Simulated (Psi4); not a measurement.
# SiH2F2 (SiF2H2), step by step

Wanted: a geometry optimisation (r2SCAN/3-21G), then the harmonic vibrations of SiH2F2 (SiF2H2). The job is set up through an ASE script.

The calculation is run with Psi4 1.11.

## 1. Starting point

The species is SiH2F2 (5 atoms), meant as a singlet with charge 0. SMILES: `[H][Si]([H])(F)F`. The shape is that of a GFN2-xTB optimisation. The run starts from this shape.

Bond lengths: Si1–F2 1.594 Å, Si1–F3 1.594 Å, Si1–H4 1.442 Å, Si1–H5 1.443 Å. Angles: F2–Si1–F3 103.0°, F2–Si1–H4 107.9°, F2–Si1–H5 107.9°, F3–Si1–H4 107.9°, F3–Si1–H5 108.0°, H4–Si1–H5 120.8°.

## 2. A geometry optimisation at r2SCAN/3-21G (density fitting) (run 1)

run.py

```python
import numpy as np
from ase.calculators.psi4 import Psi4
from ase import Atoms
from ase.optimize import BFGS

atoms = Atoms(['Si', 'F', 'F', 'H', 'H'], positions=[
    [-0.091360, 0.000560, -0.064290],
    [0.009240, -0.018840, 1.526500],
    [1.436020, 0.010630, -0.519740],
    [-0.680140, 1.257800, -0.455540],
    [-0.673740, -1.250150, -0.486920],
])
calc = Psi4(atoms=atoms, method='r2scan', basis='3-21G', memory='1600MB', num_threads=1, charge=0, multiplicity=1, label='calc')
atoms.calc = calc

opt = BFGS(atoms)
done = opt.run(fmax=0.01, steps=60)
print('converged:', done)
for s, p in zip(atoms.symbols, atoms.positions):
    print(f'{s:2s} {p[0]:12.6f} {p[1]:12.6f} {p[2]:12.6f}')
```

Command:

```console
$ python run.py
```

calc.dat:

```text
[...]
  Running in c1 symmetry.
[...]
  Nuclear repulsion =  115.188991480971495
[...]
  Multiplicity = 1
[...]
  Nalpha       = 17
  Nbeta        = 17
[...]
    Number of basis functions: 35
[...]
   @DF-RKS iter   1:  -487.65797497476780   -4.66093e-01   1.20688e-02 DIIS/ADIIS
[...]
   @DF-RKS iter   9:  -487.70826629426716   -4.14957e-12   8.62078e-09 DIIS
[...]
    Orbital Energies [Eh]
    ---------------------
    Doubly Occupied:
       1A    -65.455645     2A    -24.361556     3A    -24.360933
       4A     -5.265999     5A     -3.609137     6A     -3.607347
       7A     -3.605385     8A     -1.138861     9A     -1.120056
      10A     -0.533284    11A     -0.417680    12A     -0.417183
      13A     -0.416150    14A     -0.346398    15A     -0.341447
      16A     -0.341278    17A     -0.311529
[...]
  @DF-RKS Final Energy:  -487.70826629426716
   => Energetics <=
    Nuclear Repulsion Energy =            115.1889914809714952
    One-Electron Energy =                -907.2804135225355822
    Two-Electron Energy =                 346.8246549398044181
    DFT Exchange-Correlation Energy =     -42.4414991925074645
    Empirical Dispersion Energy =           0.0000000000000000
    VV10 Nonlocal Energy =                  0.0000000000000000
    Total Energy =                       -487.7082662942671618
[...]
 Multipole Moments:
 ------------------------------------------------------------------------------------
     Multipole            Electronic (a.u.)      Nuclear  (a.u.)        Total (a.u.)
 ------------------------------------------------------------------------------------
 L = 1.  Multiply by 2.5417464519 to convert [e a0] to [Debye]
 Dipole X            :          2.2222477           -2.8250760           -0.6028283
 Dipole Y            :         -0.0131721            0.0167371            0.0035650
 Dipole Z            :          1.5483534           -1.9684633           -0.4201099
 Magnitude           :                                                    0.7347837
[...]
  -Total Gradient:
     Atom            X                  Y                   Z
    ------   -----------------  -----------------  -----------------
       1        0.000067597110    -0.000001130839     0.000043397859
       2        0.000113218726     0.000000025115     0.000052498716
       3        0.000094698019    -0.000000631169     0.000088961503
       4        0.000065160742     0.000002902732     0.000048973411
       5        0.000064986339    -0.000003571215     0.000048561903
[...]
```

Standard output:

```text
Step     Time          Energy          fmax
BFGS:    0 hh:mm:ss   -13271.027266        2.210070
BFGS:    1 hh:mm:ss   -13271.139524        0.930590
BFGS:    2 hh:mm:ss   -13271.190060        0.687243
BFGS:    3 hh:mm:ss   -13271.202542        0.252104
BFGS:    4 hh:mm:ss   -13271.205590        0.263460
BFGS:    5 hh:mm:ss   -13271.210700        0.231635
BFGS:    6 hh:mm:ss   -13271.214284        0.254407
BFGS:    7 hh:mm:ss   -13271.215996        0.124721
BFGS:    8 hh:mm:ss   -13271.216429        0.063089
BFGS:    9 hh:mm:ss   -13271.216838        0.064427
BFGS:   10 hh:mm:ss   -13271.217396        0.096142
BFGS:   11 hh:mm:ss   -13271.217796        0.071328
BFGS:   12 hh:mm:ss   -13271.217903        0.017251
BFGS:   13 hh:mm:ss   -13271.217901        0.006681
converged: True
Si    -0.059494     0.000352    -0.041469
F      0.016398    -0.019853     1.600144
F      1.506952     0.010832    -0.538677
H     -0.740967     1.241014    -0.498537
H     -0.734190    -1.232271    -0.529304
```

It took 44 s on 1 thread of Intel Xeon 6975P-C (Granite Rapids), shared host; peak memory 0.61 GiB.

Step by step:

```
step  energy from the first frame kept (eV)  largest force (eV/Å)
   0                                 0.0000                2.2101
   1                                -0.1123                0.9306
   2                                -0.1628                0.6872
   3                                -0.1753                0.2521
   4                                -0.1783                0.2635
   5                                -0.1834                0.2316
   6                                -0.1870                0.2544
   7                                -0.1887                0.1247
   8                                -0.1892                0.0631
   9                                -0.1896                0.0644
  10                                -0.1901                0.0961
  11                                -0.1905                0.0713
  12                                -0.1906                0.0173
  13                                -0.1906                0.0067
```

After the run. Bond lengths: Si1–F2 1.643 Å, Si1–F3 1.643 Å, Si1–H4 1.487 Å, Si1–H5 1.487 Å. Angles: F2–Si1–F3 105.0°, F2–Si1–H4 109.8°, F2–Si1–H5 109.8°, F3–Si1–H4 109.8°, F3–Si1–H5 109.8°, H4–Si1–H5 112.5°.

## 3. The harmonic vibrations at r2SCAN/3-21G (density fitting) (run 2)

f2h2si.xyz

```xyz
5
F2H2Si
Si    -0.092630     0.000648    -0.064881
F     -0.016738    -0.019558     1.576732
F      1.473816     0.011128    -0.562089
H     -0.774103     1.241310    -0.521948
H     -0.767326    -1.231975    -0.552715
```

run.py

```python
import numpy as np
from ase.calculators.psi4 import Psi4
from ase.io import read
from ase.vibrations import Vibrations

a = read('f2h2si.xyz')
calc = Psi4(atoms=a, method='r2scan', basis='3-21G', memory='1600MB', num_threads=1, charge=0, multiplicity=1, label='calc')
a.calc = calc

vib = Vibrations(a, delta=0.005)
vib.run()
vib.summary()
```

Command:

```console
$ python run.py
```

calc.dat:

```text
[...]
  Running in c1 symmetry.
[...]
  Nuclear repulsion =  115.197464122881797
[...]
  Multiplicity = 1
[...]
  Nalpha       = 17
  Nbeta        = 17
[...]
    Number of basis functions: 35
[...]
   @DF-RKS iter   1:  -487.65795642103700   -4.65697e-01   1.20708e-02 ADIIS/DIIS
[...]
   @DF-RKS iter   9:  -487.70826388203494   -2.72848e-12   8.08166e-09 DIIS
[...]
    Orbital Energies [Eh]
    ---------------------
    Doubly Occupied:
       1A    -65.455528     2A    -24.361496     3A    -24.360798
       4A     -5.265910     5A     -3.609046     6A     -3.607260
       7A     -3.605293     8A     -1.138779     9A     -1.119972
      10A     -0.533333    11A     -0.417746    12A     -0.417131
      13A     -0.416065    14A     -0.346330    15A     -0.341369
      16A     -0.341197    17A     -0.311560
[...]
  @DF-RKS Final Energy:  -487.70826388203494
   => Energetics <=
    Nuclear Repulsion Energy =            115.1974641228817973
    One-Electron Energy =                -907.2991568224805405
    Two-Electron Energy =                 346.8354007190024504
    DFT Exchange-Correlation Energy =     -42.4419719014386487
    Empirical Dispersion Energy =           0.0000000000000000
    VV10 Nonlocal Energy =                  0.0000000000000000
    Total Energy =                       -487.7082638820349416
[...]
 Multipole Moments:
 ------------------------------------------------------------------------------------
     Multipole            Electronic (a.u.)      Nuclear  (a.u.)        Total (a.u.)
 ------------------------------------------------------------------------------------
 L = 1.  Multiply by 2.5417464519 to convert [e a0] to [Debye]
 Dipole X            :          2.2221792           -2.8250757           -0.6028965
 Dipole Y            :         -0.0131815            0.0167374            0.0035559
 Dipole Z            :          1.5409508           -1.9637760           -0.4228253
 Magnitude           :                                                    0.7363953
[...]
  -Total Gradient:
     Atom            X                  Y                   Z
    ------   -----------------  -----------------  -----------------
       1       -0.000104648597    -0.000343322056    -0.000429831622
       2        0.000040516459    -0.000125827206    -0.000014213148
       3        0.000138497260     0.000021463004     0.000144090048
       4        0.000053151183     0.000025341323     0.000110003049
       5        0.000283583544     0.000427259747     0.000467535348
[...]
```

On the terminal:

```text
---------------------
  #    meV     cm^-1
---------------------
  0    1.5i     12.4i
  1    1.2i      9.4i
  2    0.5i      4.3i
  3    0.4i      2.9i
  4    0.5       3.8
  5    0.9       7.1
  6   39.9     322.2
  7   89.2     719.7
  8   92.8     748.1
  9  106.1     856.2
 10  113.6     916.6
 11  117.9     950.7
 12  130.0    1048.4
 13  281.2    2268.3
 14  282.1    2275.7
---------------------
Zero-point energy: 0.627 eV
```

It took 86 s on 1 thread of Intel Xeon 6975P-C (Granite Rapids), shared host; peak memory 0.87 GiB.

## 4. Summary of results

```
                                    quantity          value
run 1, r2SCAN/3-21G: total energy at the end  -487.70827 Eh
          run 1, r2SCAN/3-21G: dipole moment         1.87 D
            run 1, r2SCAN/3-21G: HOMO energy       -8.48 eV
            run 1, r2SCAN/3-21G: LUMO energy        0.58 eV
          run 1, r2SCAN/3-21G: HOMO–LUMO gap        9.05 eV
```

What this shows: The optimisation (run 1, r2SCAN/3-21G) took 13 steps and changed the energy by -0.191 eV.
